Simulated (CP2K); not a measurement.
# C2H7Al (SMILES [CH3][AlH][CH3]): PM6

Aim: the energy change on altering one bond length of C2H7Al at PM6, from 2 runs. 

Program for the calculation: CP2K 2026.2.

2 further runs of the same task are left out: 2 set aside as unsound or not needed.

## (1) Starting point

C2H7Al: 10 atoms, total charge 0, spin state singlet. As SMILES, `[CH3][AlH][CH3]`. Geometry: relaxed at PBE0-D4/def2-TZVP.

Bond lengths: C1–Al2 1.954 Å, Al2–C3 1.954 Å, C1–H4 1.095 Å, C1–H5 1.092 Å, C1–H6 1.096 Å, Al2–H7 1.595 Å, C3–H8 1.093 Å, C3–H9 1.095 Å, C3–H10 1.096 Å. Some angles: C1–Al2–C3 121.2°, C1–Al2–H7 120.2°, C3–Al2–H7 118.5°, Al2–C1–H4 111.1°, Al2–C1–H5 113.4°, Al2–C1–H6 110.4°, Al2–C3–H8 113.4°, Al2–C3–H9 111.0°, Al2–C3–H10 110.5°, H4–C1–H5 108.0°.

## (2) A single-point energy at PM6

qs.inp

```
&FORCE_EVAL
  METHOD Quickstep
  &DFT
    CHARGE 0
    MULTIPLICITY 1
    &QS
      METHOD PM6
      EPS_DEFAULT 1.0E-10
      &SE
        &COULOMB
          CUTOFF [angstrom] 50
          RC_RANGE [angstrom] 0
        &END COULOMB
        &EXCHANGE
          CUTOFF [angstrom] 50
          RC_RANGE [angstrom] 0
        &END EXCHANGE
      &END SE
    &END QS
    &POISSON
      PERIODIC NONE
      POISSON_SOLVER ANALYTIC
    &END POISSON
    &SCF
      SCF_GUESS ATOMIC
      EPS_SCF 1.0E-07
      MAX_SCF 80
      &DIAGONALIZATION
        ALGORITHM STANDARD
      &END DIAGONALIZATION
      &MIXING
        METHOD DIRECT_P_MIXING
        ALPHA 0.4
      &END MIXING
    &END SCF
    &PRINT
      &MOMENTS
        PERIODIC F
        REFERENCE COM
        MAX_MOMENT 1
      &END MOMENTS
      &MO ON
        ENERGIES T
        OCCUPATION_NUMBERS T
        NDIGITS 6
        &EACH
          QS_SCF 0
        &END EACH
        ADD_LAST NUMERIC
      &END MO
      &HIRSHFELD OFF
      &END HIRSHFELD
    &END PRINT
  &END DFT
  &SUBSYS
    &CELL
      ABC [angstrom] 11.8 11.7 11.6
      PERIODIC NONE
    &END CELL
    &COORD
      C     -1.219100     0.923600    -0.783300
      Al     0.496800     0.021800    -0.536400
      C      0.903900    -0.949000     1.109700
      H     -2.054000     0.233200    -0.621200
      H     -1.337000     1.368500    -1.773800
      H     -1.340300     1.723700    -0.043600
      H      1.605700     0.078800    -1.681200
      H      0.069000    -0.980000     1.814000
      H      1.201900    -1.980900     0.894300
      H      1.756300    -0.490900     1.624500
    &END COORD
    &TOPOLOGY
      &CENTER_COORDINATES
      &END CENTER_COORDINATES
    &END TOPOLOGY
  &END SUBSYS
&END FORCE_EVAL

&GLOBAL
  PROJECT_NAME qs
  RUN_TYPE ENERGY
  PRINT_LEVEL MEDIUM
&END GLOBAL
```

The run is started by

```
$ OMP_NUM_THREADS=1 cp2k.psmp -i qs.inp -o qs.out
```

Standard output, cut to the lines that bear on the results:

```text
CP2K| version string:                                       CP2K version 2026.2
[...]
 GLOBAL| Method name                                                        CP2K
[...]
 GLOBAL| Run type                                                         ENERGY
[...]
                             - Atoms:                                         10
[...]
                             - Spherical basis functions:                     24
[...]
 Number of electrons:                                                         18
[...]
     1 P_Mix/Diag. 0.40E+00    0.0     0.77055987        -8.7824953119 -8.78E+00
[...]
    16 DIIS/Diag.  0.58E-07    0.0     0.00000006       -14.3560189563 -7.82E-14
  *** SCF run converged in    16 steps ***
  Core-core repulsion energy [eV]:                            800.73892520699894
  Core Hamiltonian energy [eV]:                              -629.53578598898002
  Two-electron integral energy [eV]:                        -1123.70056338043696
  Electronic energy [eV]:                                   -1191.38606767919850
  Total energy [eV]:                                         -390.64714247219945
  Atomic reference energy [eV]:                               391.27738040606710
  Heat of formation [kcal/mol]:                                14.53363317092819
[...]
 SE_DIPOLE| Moment [Debye]          0.11221218       0.01119120      -0.20326833
 SE_DIPOLE| Derivative [a.u.]       0.00000000       0.00000000       0.00000000
 ENERGY| Total FORCE_EVAL ( QS ) energy [hartree]            -14.356018956311814
[...]
```

It took 0.22 s on 1 thread of Arm Neoverse V2, shared host.

## (3) The distorted shape

molecule.inp

```
&FORCE_EVAL
    METHOD QUICKSTEP
    &DFT
        CHARGE 0
        MULTIPLICITY 1
        &QS
            METHOD PM6
            EPS_DEFAULT 1.0E-10
            &SE
                &COULOMB
                    CUTOFF [angstrom] 50
                    RC_RANGE [angstrom] 0
                &END COULOMB
                &EXCHANGE
                    CUTOFF [angstrom] 50
                    RC_RANGE [angstrom] 0
                &END EXCHANGE
            &END SE
        &END QS
        &POISSON
            PERIODIC NONE
            POISSON_SOLVER ANALYTIC
        &END POISSON
        &SCF
            SCF_GUESS ATOMIC
            EPS_SCF 1.0E-07
            MAX_SCF 80
            &DIAGONALIZATION
                ALGORITHM STANDARD
            &END DIAGONALIZATION
            &MIXING
                METHOD DIRECT_P_MIXING
                ALPHA 0.4
            &END MIXING
        &END SCF
        &PRINT
            &MOMENTS
                PERIODIC F
                REFERENCE COM
                MAX_MOMENT 1
            &END MOMENTS
            &MO ON
                ENERGIES T
                OCCUPATION_NUMBERS T
                NDIGITS 6
                &EACH
                    QS_SCF 0
                &END EACH
                ADD_LAST NUMERIC
            &END MO
            &HIRSHFELD OFF
            &END HIRSHFELD
        &END PRINT
    &END DFT
    &SUBSYS
        &CELL
            ABC [angstrom] 11.8 11.9 11.6
            PERIODIC NONE
        &END CELL
        &COORD
            C     -1.263808     1.078412    -0.750984
            Al     0.452092     0.176612    -0.504084
            C      0.859192    -0.794188     1.142016
            H     -2.098708     0.388012    -0.588884
            H     -1.381708     1.523312    -1.741484
            H     -1.385008     1.878512    -0.011284
            H      1.560992     0.233612    -1.648884
            H      0.024292    -0.825188     1.846316
            H      1.201900    -1.980900     0.894300
            H      1.711592    -0.336088     1.656816
        &END COORD
        &TOPOLOGY
            &CENTER_COORDINATES
            &END CENTER_COORDINATES
        &END TOPOLOGY
    &END SUBSYS
&END FORCE_EVAL

&GLOBAL
    PROJECT molecule
    RUN_TYPE ENERGY
    PRINT_LEVEL MEDIUM
&END GLOBAL
```

The run is started by

```
$ OMP_NUM_THREADS=1 cp2k.psmp molecule.inp > molecule.out
```

Standard output, cut to the lines that bear on the results:

```text
CP2K| version string:                                       CP2K version 2026.2
[...]
 GLOBAL| Method name                                                        CP2K
[...]
 GLOBAL| Run type                                                         ENERGY
[...]
                             - Atoms:                                         10
[...]
                             - Spherical basis functions:                     24
[...]
 Number of electrons:                                                         18
[...]
     1 P_Mix/Diag. 0.40E+00    0.0     0.78500674        -8.8556308170 -8.86E+00
[...]
    17 DIIS/Diag.  0.25E-07    0.0     0.00000008       -14.3442767118 -3.55E-13
  *** SCF run converged in    17 steps ***
  Core-core repulsion energy [eV]:                            793.94443981175959
  Core Hamiltonian energy [eV]:                              -627.28348453271713
  Two-electron integral energy [eV]:                        -1113.97715005495911
  Electronic energy [eV]:                                   -1184.27205956019657
  Total energy [eV]:                                         -390.32761974843709
  Atomic reference energy [eV]:                               391.27738040606710
  Heat of formation [kcal/mol]:                                21.90200280942345
[...]
 SE_DIPOLE| Moment [Debye]          0.07078226       0.15017678      -0.21627195
 SE_DIPOLE| Derivative [a.u.]       0.00000000       0.00000000       0.00000000
 ENERGY| Total FORCE_EVAL ( QS ) energy [hartree]            -14.344276711762742
[...]
```

It took 0.22 s on 1 thread of Arm Neoverse V2, shared host.

## (4) Summary of results

At PM6:

| quantity | value |
| --- | --- |
| first shape: total energy | -14.35602 Eh |
| first shape: dipole moment | 0.23 D |
| first shape: HOMO energy | -10.69 eV |
| first shape: heat of formation | 14.5 kcal/mol |
| distorted shape: total energy | -14.34428 Eh |
| distorted shape: dipole moment | 0.27 D |
| distorted shape: HOMO energy | -10.61 eV |
| distorted shape: heat of formation | 21.9 kcal/mol |
| energy change with the C3–H9 bond stretched from 1.095 to 1.260 Å | 0.320 eV |

With the C3–H9 bond stretched from 1.095 to 1.260 Å the energy rises by 0.32 eV (30.8 kJ/mol). The first shape isn't relaxed at this level, so the change isn't measured from a minimum.
